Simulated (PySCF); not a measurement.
CH5N. Atoms are numbered in the order given.

```xyz
7

C     -0.7012    -0.0177     0.0000
N      0.7452     0.1211     0.0000
H     -1.1131     0.4854     0.8777
H     -1.1131     0.4854    -0.8777
H     -1.0753    -1.0520     0.0000
H      1.1463    -0.3301     0.8120
H      1.1463    -0.3301    -0.8120
```

The structure is a stationary point at PBE0-D3(BJ)/def2-TZVP.

Computed with PySCF with ωB97X/def2-TZVPD.

Mulliken values depend strongly on the basis, most of all with diffuse functions as here. ESP charges are fitted to the potential on shells at 1.4 to 2.0 van der Waals radii. Atomic charges (e):

```json
[
 {"atom": "C1", "meta-Löwdin": "-0.22", "ESP fit": "___", "Mulliken": "-0.71", "IAO": "-0.30"},
 {"atom": "N2", "meta-Löwdin": "-0.51", "ESP fit": "___", "Mulliken": "-0.51", "IAO": "-0.60"},
 {"atom": "H3", "meta-Löwdin": "0.11", "ESP fit": "___", "Mulliken": "0.28", "IAO": "0.14"},
 {"atom": "H4", "meta-Löwdin": "0.11", "ESP fit": "___", "Mulliken": "0.28", "IAO": "0.14"},
 {"atom": "H5", "meta-Löwdin": "0.08", "ESP fit": "___", "Mulliken": "0.25", "IAO": "0.11"},
 {"atom": "H6", "meta-Löwdin": "0.21", "ESP fit": "___", "Mulliken": "0.21", "IAO": "0.25"},
 {"atom": "H7", "meta-Löwdin": "0.21", "ESP fit": "___", "Mulliken": "0.21", "IAO": "0.25"}
]
```

**Question.** Some entries are withheld; supply them. (Estimate from the structure and the level; the computed values follow.)

**Answer.** 
- C1, ESP fit: 0.23
- N2, ESP fit: -0.92
- H3, ESP fit: 0.03
- H4, ESP fit: 0.03
- H5, ESP fit: -0.05
- H6, ESP fit: 0.34
- H7, ESP fit: 0.34
